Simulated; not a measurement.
Cubic ReO₃ was calculated with BLYP (PAW).

Run with plane-wave cutoff 520 eV, 14×14×14 k mesh, Fermi–Dirac smearing 0.05 eV, no spin polarisation, scalar-relativistic PAW data made under PBE.

Pressure at four volumes; x = ln(V/13.774 Å³). One pressure is withheld.

| V (Å³/atom) | x | P (GPa) |
|---|---|---|
| 12.948 | -0.0618 | 16.11 |
| 13.774 | 0.0000 | 0.00 |
| 14.325 | 0.0392 | -8.07 |
| 14.601 | 0.0583 | ? |

Problem. Pass a parabola P(x) through the three rows shown, estimate the bulk modulus and its pressure derivative near zero pressure, and predict the withheld pressure.

Solution. Slopes between the rows: (0.00 − (16.11))/(0.0000 − (-0.0618)) = -260.68 and (-8.07 − (0.00))/(0.0392 − (0.0000)) = -205.87 GPa. Their difference over the span 0.1010 is c = 54.81/0.1010 = 542.7 GPa, so P(x) = 16.11 + (-260.68)(x − (-0.0618)) + 542.7 (x − (-0.0618))(x − (0.0000)). At the middle row B = −dP/dx = −[-260.68 + 542.7 × 0.0618] = 227.1 GPa, and B′ = dB/dP = 2c/B = 4.8. At x = 0.0583 the parabola gives -11.40 GPa; the run gives -11.47 GPa. The Birch–Murnaghan fit to the energies at all volumes has B0 = 225 GPa and B′ = 4.7.

Spin–orbit coupling is not included.
